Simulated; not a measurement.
Molecular dynamics of CH3NaSi

Input file:

```yaml
crystal:
  periodic: [false, false, false]
  atoms:
    - { symbol: Na, position_ang: [-1.092306, -0.444819, -2.068947] }
    - { symbol: C, position_ang: [-0.397955, -0.739014, 0.125093] }
    - { symbol: Si, position_ang: [0.867492, 0.53631, -0.165235] }
    - { symbol: H, position_ang: [-0.451579, -1.348234, 1.06386] }
    - { symbol: H, position_ang: [-0.620718, 1.065807, -0.038414] }
    - { symbol: H, position_ang: [1.695065, 0.929939, 1.083642] }
basis:
  gaussian: { orbitals: def2-SVP }
hamiltonian:
  xc: pbe
  dispersion: d4
md:
  timestep: 0.5
  n_steps: 120
  ensemble: nve
  temperature: 300.0
  initial_velocities: maxwell_boltzmann
  seed: 9783
```

Launched with:

```bash
$ dft run input.yaml --threads 1 --pin off --max-ram 2048MiB --backend cpu --events-out ev --progress --plain --runs-dir out
```

It starts at the highest image of a converged band, a first-order saddle point between two minima.

Output, in part (step lines, the closing report, with atoms numbered from 0):

```
md step     0: t =     0.00 fs  T =   300.0 K  F+E_penalty+E_count = -13362.43520047 eV  E_kin = 0.155112 eV  conserved = -13362.28008847 eV  (27 SCF iters)
[... lines left out ...]
Total energy: -13363.22505848 eV, -491.0894629800 hartree
Atom 0 at    -1.236173    -0.520702    -2.136272 Å, force    -0.067031     0.006032     0.034296 eV/Å
Atom 1 at    -0.199875    -0.832536    -0.090235 Å, force    -0.063376     2.063662    -0.089309 eV/Å
Atom 2 at     0.836627     0.641942     0.051021 Å, force    -0.406008    -2.272280    -0.072446 eV/Å
Atom 3 at    -0.718558    -1.398385     0.711055 Å, force     0.689507    -0.288705     0.070942 eV/Å
Atom 4 at     0.881689     1.482642    -1.235008 Å, force     0.376868    -0.138221     0.156882 eV/Å
Atom 5 at     2.240567     0.465186     0.708980 Å, force    -0.529959     0.629512    -0.100366 eV/Å
Dipole moment:    -0.633495    -0.013960    -1.035276 e Å
```

The steps, from the saved trajectory:

| time (fs) | T (K) | potential energy less start (eV) | conserved less start (meV/atom) |
| --- | --- | --- | --- |
| 0.0 | 300 | 0.000 | 0.00 |
| 2.0 | 273 | 0.014 | 0.02 |
| 4.0 | 230 | 0.036 | 0.04 |
| 6.0 | 227 | 0.038 | 0.04 |
| 8.0 | 269 | 0.016 | 0.04 |
| 10.0 | 360 | -0.031 | 0.05 |
| 12.0 | 536 | -0.122 | 0.06 |
| 14.0 | 835 | -0.276 | 0.05 |
| 16.0 | 1236 | -0.484 | 0.01 |
| 18.0 | 1651 | -0.699 | -0.02 |
| 20.0 | 2005 | -0.882 | -0.04 |
| 22.0 | 2262 | -1.015 | -0.06 |
| 24.0 | 2366 | -1.069 | -0.09 |
| 26.0 | 2269 | -1.019 | -0.09 |
| 28.0 | 2015 | -0.887 | -0.05 |
| 30.0 | 1711 | -0.729 | -0.02 |
| 32.0 | 1440 | -0.590 | -0.01 |
| 34.0 | 1230 | -0.481 | 0.00 |
| 36.0 | 1114 | -0.420 | 0.04 |
| 38.0 | 1178 | -0.453 | 0.05 |
| 40.0 | 1425 | -0.582 | -0.03 |
| 42.0 | 1663 | -0.705 | -0.11 |
| 44.0 | 1708 | -0.729 | -0.10 |
| 46.0 | 1559 | -0.651 | -0.06 |
| 48.0 | 1315 | -0.525 | -0.03 |
| 50.0 | 1064 | -0.395 | -0.01 |
| 52.0 | 863 | -0.291 | 0.01 |
| 54.0 | 793 | -0.254 | 0.06 |
| 56.0 | 980 | -0.351 | 0.07 |
| 58.0 | 1424 | -0.581 | -0.05 |
| 60.0 | 1826 | -0.790 | -0.16 |

The run went to its last step. The conserved energy stayed within 0.16 meV per atom of its start (net change -0.16 meV per atom), so the integration is sound. The system heated up, since it started high on the potential surface and ran downhill. A run of 0.06 ps of so small a system gives no equilibrium averages. The orbitals stay closed-shell, which can raise the energy where a bond breaks towards radicals; this wasn't checked here.

The step under study would form C2–H5 and break Si3–H5. These pairs go: C2–H5 1.83 → 2.80 Å, Si3–H5 1.58 → 1.54 Å. In the last frame they stand as before the step (other bonds may differ from the relaxed reactants and products). It ends as one piece, CH3NaSi. Pairs count as bonded within 1.25 times the sum of covalent radii (0.12 Å more for H–H).

Last frame:

```xyz
6
Properties=species:S:1:pos:R:3
Na -1.236 -0.521 -2.136
C -0.200 -0.833 -0.090
Si 0.837 0.642 0.051
H -0.719 -1.398 0.711
H 0.882 1.483 -1.235
H 2.241 0.465 0.709
```

The run took 6.8 min on 1 CPU thread of a shared host.
